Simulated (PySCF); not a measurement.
# Towards the basis-set limit for BH−

Aim: bond length, wavenumber and bond energy of BH− near the limit of CCSD(T), built from two basis sets and any small corrections listed.

Method: CCSD(T) on ROHF, no relativity in the base curves; scalar relativity is added as a correction; program: PySCF 2.14.0.

4 further runs of the same task are left out: 4 set aside as unsound or not needed.

## (1) Set-up

```yaml
molecule: BH−
state: doublet, unpaired electrons π ↑
smaller_basis: B aug-cc-pVTZ, H aug-cc-pVTZ
larger_basis: B aug-cc-pVQZ, H aug-cc-pVQZ
frozen_core_orbitals: 1
extrapolation: correlation as n⁻³ (n = 3, 4), Hartree–Fock as (n+1)·exp(−9√n)
corrections: core–valence correlation, scalar relativity
distances_Å: 1.1258, 1.1770, 1.2282, 1.2794, 1.3305, 1.3945, 1.4585
masses_u: 11.0093, 1.0078
dissociation_limit: B + H−
```

Command:

```sh
$ OMP_NUM_THREADS=4 python comp.py task.json out
```

## (2) The runs

The logs of the single runs were not kept.

Parts of the energy along the bond, in eV from B + H−:

| R (Å) | HF/CBS | CCSD corr. | (T) | core–valence | relativity | total |
| --- | --- | --- | --- | --- | --- | --- |
| 1.1258 | -2.518 | -0.242 | -0.0825 | -0.0249 | 0.0021 | -2.866 |
| 1.1770 | -2.619 | -0.251 | -0.0843 | -0.0218 | 0.0022 | -2.975 |
| 1.2282 | -2.655 | -0.262 | -0.0864 | -0.0190 | 0.0022 | -3.021 |
| 1.2794 | -2.642 | -0.274 | -0.0887 | -0.0166 | 0.0022 | -3.019 |
| 1.3305 | -2.592 | -0.286 | -0.0911 | -0.0145 | 0.0022 | -2.981 |
| 1.3945 | -2.493 | -0.301 | -0.0942 | -0.0122 | 0.0021 | -2.898 |
| 1.4585 | -2.369 | -0.314 | -0.0972 | -0.0103 | 0.0021 | -2.788 |

The whole job (state search and all levels along the bond) took 8.5 min on 4 threads of Intel Xeon Platinum 8259CL @ 2.50GHz (shared host), peak memory 13 GiB.

## (3) Constants step by step

| level | Re (Å) | ωe (cm⁻¹) | ωexe (cm⁻¹) | αe (cm⁻¹) | De (eV) |
| --- | --- | --- | --- | --- | --- |
| CCSD(T)/aug-cc-pVTZ(-PP) | 1.2568 | 2141.2 | 62.9 | 0.521 | 2.951 |
| CCSD(T)/aug-cc-pVQZ(-PP) | 1.2542 | 2154.2 | 62.6 | 0.517 | 2.988 |
| HF/CBS | 1.2377 | 2282.3 | 65.8 | 0.503 | 2.656 |
| MP2/CBS | 1.2515 | 2197.8 | 50.7 | 0.456 | 3.164 |
| CCSD/CBS | 1.2510 | 2179.2 | 62.0 | 0.508 | 2.922 |
| CCSD(T)/CBS | 1.2538 | 2158.0 | 61.9 | 0.512 | 3.009 |
| CCSD(T)/CBS+CV | 1.2508 | 2168.2 | 62.1 | 0.514 | 3.027 |
| CCSD(T)/CBS+CV+SR | 1.2508 | 2167.6 | 62.1 | 0.514 | 3.025 |

The last step gives Re = 1.2508 Å, ωe = 2167.6 cm⁻¹ and De = 3.025 eV; the smaller basis alone is off from it by +6.0 mÅ and -0.07 eV. Near the minimum the mean field binds by 2.66 eV and correlation adds 0.35 eV of binding. T1 is 0.027. Spin–orbit coupling and excitations beyond (T) are left out.
